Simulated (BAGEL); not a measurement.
**BH3 (borane) at NEVPT2(6,7)/6-31G(d) (density fitting with qzvpp-jkfit, spherical functions)**

What is the energy change on altering one bond length of BH3 (borane) at NEVPT2(6,7)/6-31G* (density fitting with qzvpp-jkfit, spherical functions)? 

Program for the calculation: BAGEL 1.2.2.

6 further runs of the same task are left out: 6 set aside as unsound or not needed. Runs told in other sessions of the task aren't counted.

## Step 1: The structure to begin with

BH3 has 4 atoms, charge 0, and is taken as a singlet. As SMILES, `B`. The shape is that of a PBE0-D4/def2-TZVP optimisation.

Bond lengths: B1–H2 1.193 Å, B1–H3 1.193 Å, B1–H4 1.193 Å. Angles: H2–B1–H3 120.0°, H2–B1–H4 120.0°, H3–B1–H4 120.0°.

## Step 2: A single-point energy at NEVPT2(6,7)/6-31G(d) (density fitting with qzvpp-jkfit, spherical functions)

Input file input.json:

```json
{ "bagel": [

{
  "title": "molecule",
  "basis": "6-31gs.json",
  "df_basis": "qzvpp-jkfit",
  "angstrom": true,
  "geometry": [
    { "atom": "B", "xyz": [    0.013900,   -0.015100,   -0.005100 ] },
    { "atom": "H", "xyz": [    0.982200,    0.381700,    0.568800 ] },
    { "atom": "H", "xyz": [   -0.276200,   -1.171800,    0.043000 ] },
    { "atom": "H", "xyz": [   -0.664400,    0.744900,   -0.626900 ] }
  ]
},
{
  "title": "hf"
},
{
  "title": "casscf",
  "nstate": 1,
  "nact": 7,
  "nclosed": 1,
  "maxiter": 200,
  "natocc": true
},
{
  "title": "nevpt2",
  "nstate": 1,
  "nact": 7,
  "nclosed": 1,
  "maxiter": 200,
  "natocc": true,
  "ncore": 1
},
{
  "title": "print",
  "file": "orbitals.molden",
  "orbitals": true
}

]}
```

The basis set 6-31G* is read from a file made from the Basis Set Exchange's data (not shown).

The run is started by

```console
$ BAGEL_NUM_THREADS=1 BAGEL input.json > input.out
```

Output:

```text
* using 1 threads per process

  ===============================================================
  ===============================================================

  *** Geometry ***

  { "atom" : "B", "xyz" : [      0.026267,     -0.028535,     -0.009638 ] },
  { "atom" : "H", "xyz" : [      1.856089,      0.721308,      1.074876 ] },
  { "atom" : "H", "xyz" : [     -0.521942,     -2.214381,      0.081258 ] },
  { "atom" : "H", "xyz" : [     -1.255534,      1.407657,     -1.184669 ] },

  Number of auxiliary basis functions:      129

  Since a DF basis is specified, we compute 2- and 3-index integrals:
    o Being stored without compression. Storage requirement is 0.000 GB

  Number of basis functions:       20
  Number of electrons      :        8

    * METHOD: MOLECULE                             0.04

  *** RHF ***

  === Nuclear Repulsion ===
     7.4188382348

      * DIIS with orbital gradients will be used.

  === RHF iteration (6-31gs.json) ===
      0        -26.37326870          0.01943365           0.00
      1        -26.38822751          0.00460979           0.00
      2        -26.38929472          0.00025831           0.00
      3        -26.38930118          0.00004554           0.00
      4        -26.38930136          0.00000526           0.00
      5        -26.38930136          0.00000040           0.00
      6        -26.38930136          0.00000006           0.00
      7        -26.38930136          0.00000001           0.00
    * SCF iteration converged.

    * Permanent dipole moment:
           (   -0.000033,     0.000020,     0.000079) a.u.

    * METHOD: HF                                   0.05

  ---------------------------
      CASSCF calculation
  ---------------------------

    * nstate   :      1
    * nclosed  :      1
    * nact     :      7
    * nvirt    :     12
  === CASSCF iteration (6-31gs.json) ===

    * Using the second-order algorithm

      0  0       -26.40381458     3.49e-03      0.01

      1  0       -26.43111204     4.14e-03      0.03

      2  0       -26.43599468     1.26e-03      0.03

      3  0       -26.43733909     9.16e-04      0.03

      4  0       -26.43771836     4.38e-04      0.03

      5  0       -26.43779783     1.76e-04      0.03

      6  0       -26.43781180     6.74e-05      0.03

      7  0       -26.43781409     2.57e-05      0.03

      8  0       -26.43781445     9.90e-06      0.03

      9  0       -26.43781451     3.85e-06      0.03

     10  0       -26.43781452     1.52e-06      0.03

     11  0       -26.43781452     6.33e-07      0.03

     12  0       -26.43781452     3.57e-07      0.03

     13  0       -26.43781452     3.36e-07      0.03

     14  0       -26.43781452     3.88e-07      0.03

     15  0       -26.43781452     4.62e-07      0.02

     16  0       -26.43781452     5.53e-07      0.02

     17  0       -26.43781452     6.61e-07      0.02

     18  0       -26.43781452     7.92e-07      0.02

     19  0       -26.43781452     9.48e-07      0.02

     20  0       -26.43781453     1.13e-06      0.02

     21  0       -26.43781453     1.36e-06      0.02

     22  0       -26.43781453     1.62e-06      0.02

     23  0       -26.43781454     1.94e-06      0.02

     24  0       -26.43781454     2.33e-06      0.02

     25  0       -26.43781455     2.79e-06      0.02

     26  0       -26.43781456     3.34e-06      0.02

     27  0       -26.43781458     4.00e-06      0.02

     28  0       -26.43781461     4.79e-06      0.02

     29  0       -26.43781465     5.74e-06      0.02

     30  0       -26.43781471     6.89e-06      0.02

     31  0       -26.43781479     8.26e-06      0.02

     32  0       -26.43781491     9.92e-06      0.02

     33  0       -26.43781509     1.19e-05      0.02

     34  0       -26.43781534     1.43e-05      0.02

     35  0       -26.43781570     1.72e-05      0.01

     36  0       -26.43781622     2.06e-05      0.01

     37  0       -26.43781698     2.47e-05      0.02

     38  0       -26.43781807     2.96e-05      0.01

     39  0       -26.43781963     3.54e-05      0.02

     40  0       -26.43782187     4.22e-05      0.02

     41  0       -26.43782502     4.98e-05      0.02

     42  0       -26.43782940     5.82e-05      0.02

     43  0       -26.43783534     6.70e-05      0.02

     44  0       -26.43784307     7.55e-05      0.02

     45  0       -26.43785266     8.26e-05      0.02

     46  0       -26.43786377     8.69e-05      0.02

     47  0       -26.43787559     8.75e-05      0.02

     48  0       -26.43788700     8.38e-05      0.02

     49  0       -26.43789692     7.61e-05      0.02

     50  0       -26.43790469     6.57e-05      0.02

     51  0       -26.43791021     5.43e-05      0.02

     52  0       -26.43791382     4.32e-05      0.02

     53  0       -26.43791602     3.33e-05      0.02

     54  0       -26.43791729     2.51e-05      0.02

     55  0       -26.43791799     1.86e-05      0.02

     56  0       -26.43791837     1.37e-05      0.02

     57  0       -26.43791858     1.03e-05      0.02

     58  0       -26.43791870     8.74e-06      0.02

     59  0       -26.43791879     9.49e-06      0.02

     60  0       -26.43791892     1.30e-05      0.02

     61  0       -26.43791917     1.97e-05      0.02

     62  0       -26.43791977     3.07e-05      0.02

     63  0       -26.43792124     4.81e-05      0.02

     64  0       -26.43792492     7.64e-05      0.02

     65  0       -26.43793466     1.24e-04      0.02

     66  0       -26.43796362     2.13e-04      0.02

     67  0       -26.43807712     4.10e-04      0.02

     68  0       -26.43881035     8.30e-04      0.02

     69  0       -26.44102400     7.53e-04      0.02

     70  0       -26.44141900     2.22e-04      0.02

     71  0       -26.44142870     3.94e-05      0.02

     72  0       -26.44142995     2.21e-05      0.02

     73  0       -26.44143026     1.29e-05      0.02

     74  0       -26.44143034     7.08e-06      0.02

     75  0       -26.44143037     3.76e-06      0.02

     76  0       -26.44143037     1.97e-06      0.02

     77  0       -26.44143037     1.03e-06      0.02

     78  0       -26.44143037     5.35e-07      0.02

     79  0       -26.44143037     2.78e-07      0.02

     80  0       -26.44143037     1.45e-07      0.02

     81  0       -26.44143037     7.52e-08      0.02

     82  0       -26.44143037     3.90e-08      0.02

     83  0       -26.44143037     2.02e-08      0.02

     84  0       -26.44143037     1.05e-08      0.02

     85  0       -26.44143037     5.41e-09      0.02

    * Second-order optimization converged. *

     guess   0:   closed 111....              open .......

  === FCI iteration ===

      0  0       -26.38903209     8.77e-03      0.00
      1  0       -26.43934579     2.11e-03      0.00
      2  0       -26.44136417     4.06e-04      0.00
      3  0       -26.44142837     6.77e-05      0.00
      4  0       -26.44143031     1.15e-05      0.00
      5  0       -26.44143037     2.47e-06      0.00
      6  0       -26.44143037     5.42e-07      0.00
      7  0       -26.44143037     9.10e-08      0.00
      8  0       -26.44143037     1.66e-08      0.00
      9  0       -26.44143037     2.85e-09      0.00
     10  0       -26.44143037     5.11e-10      0.00
     11  0       -26.44143037     1.04e-10      0.00
     12  0 *     -26.44143037     1.90e-11      0.00

     * ci vector, state   0, <S^2> = 0.0000
       222....     0.9852702700
       22...2.    -0.0609527534
       2.2.2..    -0.0568710170

    * METHOD: CASSCF                               1.70

    * freezing 1 orbital

  === DF-NEVPT2 calculation ===

    * 3-index integral transformation done
    * assembly done

      NEVPT2 correlation energy:   -0.0291601922      0.00

          (+0)      0.0000000000
          (+0)'     0.0000000000
          (+1)      0.0000000000
          (+1)'     0.0000000000
          (+2)      0.0000000000
          (-1)      0.0000000000
          (-1)'    -0.0109178626
          (-2)     -0.0182423295

      NEVPT2 total energy:        -26.4705905660

    * METHOD: NEVPT2                               2.82

    * METHOD: PRINT                                0.00

  ===============================================================
```

Run time: 5.1 s. Hardware: 1 thread of Intel Xeon Platinum 8259CL at 2.50GHz (Skylake/Cascade Lake), shared host; peak memory 0.21 GiB.

(Continued in part 2 of 2.)
